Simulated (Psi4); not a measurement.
# C3H8O2 (2-methoxyethanol) at MP3/def2-SVP

Aim: the energy change on altering one bond length of C3H8O2 (2-methoxyethanol) at MP3/def2-SVP, from 2 runs. 

The calculation is run with Psi4 1.11.

2 further runs of the same task are left out: 2 set aside as unsound or not needed.

### 1 The system as given

The species is C3H8O2 (13 atoms), meant as a singlet with charge 0. As SMILES, `COCCO`. Geometry: relaxed at PBE0-D4/def2-TZVP. This is a higher conformer, about 14 kJ/mol above the lowest found by a separate search.

Bond lengths: C1–O2 1.400 Å, O2–C3 1.400 Å, C3–C4 1.514 Å, C4–O5 1.410 Å, C1–H6 1.090 Å, C1–H7 1.099 Å, C1–H8 1.099 Å, C3–H9 1.104 Å, C3–H10 1.100 Å, C4–H11 1.097 Å, C4–H12 1.092 Å, O5–H13 0.960 Å. Some angles: C1–O2–C3 112.6°, O2–C3–C4 108.4°, C3–C4–O5 111.7°, O2–C1–H6 107.6°, O2–C1–H7 111.5°, O2–C1–H8 111.5°, O2–C3–H9 110.5°, O2–C3–H10 111.2°, C4–C3–H9 109.9°, C4–C3–H10 109.6°.

### 2 A single-point energy at MP3/def2-SVP

The input, calc.py:

```python
import psi4

psi4.set_memory(1600000000)
psi4.set_num_threads(1)
psi4.set_output_file('psi4.out', False)

molecule = psi4.geometry("""
0 1
C      1.500200     1.121600     0.970800
O      0.162300     0.848100     0.662000
C      0.024000    -0.208700    -0.245700
C     -1.449900    -0.403900    -0.532700
O     -1.668200    -1.449700    -1.452500
H      1.513200     1.951300     1.677800
H      1.992500     0.253600     1.431600
H      2.070300     1.406800     0.075800
H      0.451300    -1.136400     0.173800
H      0.558800     0.001400    -1.184200
H     -1.986600    -0.567200     0.410500
H     -1.854700     0.501700    -0.988300
H     -1.427800    -2.279900    -1.033700
symmetry c1
no_reorient
no_com
""")

psi4.set_options({
    'reference': 'rhf',
    'puream': True,
    'e_convergence': 1e-09,
    'd_convergence': 1e-08,
    'scf_type': 'pk',
    'num_frozen_docc': 5,
    'mp_type': 'conv',
})

result = psi4.energy('mp3/def2-SVP')
print(f'total energy {result:.8f} hartree = {result * 27.211386:.5f} eV')
```

Launch:

```sh
$ python calc.py
```

psi4.out:

```text
[...]
  Running in c1 symmetry.
[...]
  Nuclear repulsion =  189.566255657449375
[...]
  Multiplicity = 1
[...]
  Nalpha       = 21
  Nbeta        = 21
[...]
    Number of basis functions: 110
[...]
   @RHF iter   1:  -267.63916351868585   -6.54608e-01   4.12728e-03 ADIIS/DIIS
[...]
   @RHF iter  12:  -267.75529282274817   -1.81899e-12   2.30674e-09 DIIS
[...]
    Orbital Energies [Eh]
    ---------------------
    Doubly Occupied:
       1A    -20.552509     2A    -20.549138     3A    -11.281708
       4A    -11.278547     5A    -11.274146     6A     -1.372233
       7A     -1.343157     8A     -1.007573     9A     -0.901471
      10A     -0.833189    11A     -0.706225    12A     -0.673757
      13A     -0.663591    14A     -0.635967    15A     -0.593926
      16A     -0.571006    17A     -0.544953    18A     -0.493823
      19A     -0.483176    20A     -0.443684    21A     -0.427904
[...]
  @RHF Final Energy:  -267.75529282274817
   => Energetics <=
    Nuclear Repulsion Energy =            189.5662556574493749
    One-Electron Energy =                -741.3797328441351056
    Two-Electron Energy =                 284.0581843639375847
    Total Energy =                       -267.7552928227481743
[...]
 Multipole Moments:
 ------------------------------------------------------------------------------------
     Multipole            Electronic (a.u.)      Nuclear  (a.u.)        Total (a.u.)
 ------------------------------------------------------------------------------------
 L = 1.  Multiply by 2.5417464519 to convert [e a0] to [Debye]
 Dipole X            :         20.1683543          -19.4346994            0.7336549
 Dipole Y            :          2.7439800           -3.0755293           -0.3315493
 Dipole Z            :          9.1546150           -8.7046455            0.4499695
 Magnitude           :                                                    0.9223053
[...]
	SCS-MP2 Total Energy (a.u.)        :  -268.54344470282609
	SOS-MP2 Total Energy (a.u.)        :  -268.53994069166714
[...]
	SOS-PI-MP2 Total Energy (a.u.)     :  -268.60029822004549
[...]
	MP2 Total Energy (a.u.)            :  -268.55045272514417
[...]
	SCS-MP3 Total Energy (a.u.)        :  -268.55389815780723
[...]
	MP3 Total Energy (a.u.)            :  -268.59226654506881
[...]
```

The script printed:

```text
total energy -268.59226655 hartree = -7308.76784 eV
```

Run time: 14 s. Hardware: 1 thread of Intel Xeon Platinum 8488C (Sapphire Rapids), shared host; peak memory 1.1 GiB.

### 3 The distorted shape at the same level

The input, input.json:

```json
{
  "schema_name": "qcschema_input",
  "schema_version": 1,
  "molecule": {
    "schema_name": "qcschema_molecule",
    "schema_version": 2,
    "symbols": ["C", "O", "C", "C", "O", "H", "H", "H", "H", "H", "H", "H", "H"],
    "geometry": [2.96563602, 3.11800275, 2.69215864, 0.43737144, 2.60116266, 2.10861121, 0.04535343, -0.39438584, -0.46430571, -2.73991391, -0.76326038, -1.00665711, -3.15244112, -2.73953596, -2.7448272, 2.99020246, 4.68590852, 4.02819501, 3.8959482, 1.47772048, 3.56294444, 4.04296889, 3.65695264, 1.00085376, 0.8528334, -2.14748477, 0.3284344, 1.05597896, 0.00264562, -2.23781368, -3.75412992, -1.07185266, 0.77573257, -3.50487504, 0.9480756, -1.86761633, -2.69815096, -4.30838659, -1.9534099],
    "molecular_charge": 0,
    "molecular_multiplicity": 1,
    "fix_symmetry": "c1"
  },
  "driver": "energy",
  "model": {
    "method": "mp3",
    "basis": "def2-SVP"
  },
  "keywords": {
    "puream": true,
    "e_convergence": 1e-09,
    "d_convergence": 1e-08,
    "scf_type": "pk",
    "num_frozen_docc": 5,
    "mp_type": "conv"
  }
}
```

Launch:

```sh
$ psi4 --qcschema input.json -n 1 --memory 1600MB
```

stdout:

```text
[...]
  Running in c1 symmetry.
[...]
  Nuclear repulsion =  173.488853217172931
[...]
  Multiplicity = 1
[...]
  Nalpha       = 21
  Nbeta        = 21
[...]
    Number of basis functions: 110
[...]
   @RHF iter   1:  -267.48831388582192   -1.31631e+00   4.52997e-03 DIIS/ADIIS
[...]
   @RHF iter  13:  -267.62751817032631   -2.21121e-11   8.59363e-09 DIIS
[...]
    Orbital Energies [Eh]
    ---------------------
    Doubly Occupied:
       1A    -20.575580     2A    -20.538650     3A    -11.337563
       4A    -11.300887     5A    -11.257477     6A     -1.369401
       7A     -1.253829     8A     -1.019824     9A     -0.864923
      10A     -0.851149    11A     -0.718299    12A     -0.650093
      13A     -0.620966    14A     -0.598378    15A     -0.583202
      16A     -0.579838    17A     -0.549337    18A     -0.508461
      19A     -0.475729    20A     -0.409817    21A     -0.385018
[...]
  @RHF Final Energy:  -267.62751817032631
   => Energetics <=
    Nuclear Repulsion Energy =            173.4888532171729310
    One-Electron Energy =                -709.3358962812199024
    Two-Electron Energy =                 268.2195248937206316
    Total Energy =                       -267.6275181703263115
[...]
 Multipole Moments:
 ------------------------------------------------------------------------------------
     Multipole            Electronic (a.u.)      Nuclear  (a.u.)        Total (a.u.)
 ------------------------------------------------------------------------------------
 L = 1.  Multiply by 2.5417464519 to convert [e a0] to [Debye]
 Dipole X            :         -2.8758654            3.3696499            0.4937845
 Dipole Y            :         -1.3302635            0.3244288           -1.0058347
 Dipole Z            :         -1.4980448            1.3772871           -0.1207578
 Magnitude           :                                                    1.1269911
[...]
	SCS-MP2 Total Energy (a.u.)        :  -268.44190425223701
	SOS-MP2 Total Energy (a.u.)        :  -268.43962829625411
[...]
	SOS-PI-MP2 Total Energy (a.u.)     :  -268.50209830594088
[...]
	MP2 Total Energy (a.u.)            :  -268.44645616420274
[...]
	SCS-MP3 Total Energy (a.u.)        :  -268.45082086828899
[...]
	MP3 Total Energy (a.u.)            :  -268.48212262841071
[...]
```

The result, in JSON:

```text
{
 "driver": "energy",
 "model": {
  "method": "mp3",
  "basis": "def2-SVP"
 },
 "success": true,
 "return_result": -268.4821226284107,
 "properties": {
  "calcinfo_nbasis": 110,
  "calcinfo_nmo": 110,
  "calcinfo_nalpha": 21,
  "calcinfo_nbeta": 21,
  "calcinfo_natom": 13,
  "nuclear_repulsion_energy": 173.48885321717293,
  "return_energy": -268.4821226284107,
  "scf_one_electron_energy": -709.3358962812199,
  "scf_two_electron_energy": 268.21952489372063,
  "scf_dipole_moment": [0.4937844534100386, -1.0058346605227664, -0.12075775033301817],
  "scf_total_energy": -267.6275181703263,
  "scf_iterations": 13,
  "mp2_same_spin_correlation_energy": -0.19423789700886118,
  "mp2_opposite_spin_correlation_energy": -0.624700096867546,
  "mp2_singles_energy": 0.0,
  "mp2_doubles_energy": -0.8189379938764072,
  "mp2_correlation_energy": -0.8189379938764318,
  "mp2_total_energy": -268.44645616420274
 }
}
```

Run time: 14 s. Hardware: 1 thread of Intel Xeon Platinum 8488C (Sapphire Rapids), shared host; peak memory 1.1 GiB.

### 4 What came out

At MP3/def2-SVP, 5 core orbitals frozen:

| quantity | value |
| --- | --- |
| first shape: total energy | -268.59227 Eh |
| first shape: HOMO energy (Hartree–Fock orbitals) | -11.64 eV |
| first shape: LUMO energy (Hartree–Fock orbitals) | 4.67 eV |
| first shape: HOMO–LUMO gap (Hartree–Fock orbitals) | 16.31 eV |
| first shape: correlation energy (5 core orbitals frozen) | -837.0 mEh |
| distorted shape: total energy | -268.48212 Eh |
| distorted shape: HOMO energy (Hartree–Fock orbitals) | -10.48 eV |
| distorted shape: LUMO energy (Hartree–Fock orbitals) | 2.24 eV |
| distorted shape: HOMO–LUMO gap (Hartree–Fock orbitals) | 12.72 eV |
| distorted shape: correlation energy (5 core orbitals frozen) | -854.6 mEh |
| energy change with the O2–C3 bond stretched from 1.400 to 2.100 Å | 2.997 eV |

What this shows: With the O2–C3 bond stretched from 1.400 to 2.100 Å the energy rises by 3.00 eV (289 kJ/mol). The first shape isn't relaxed at this level, so the change isn't measured from a minimum.
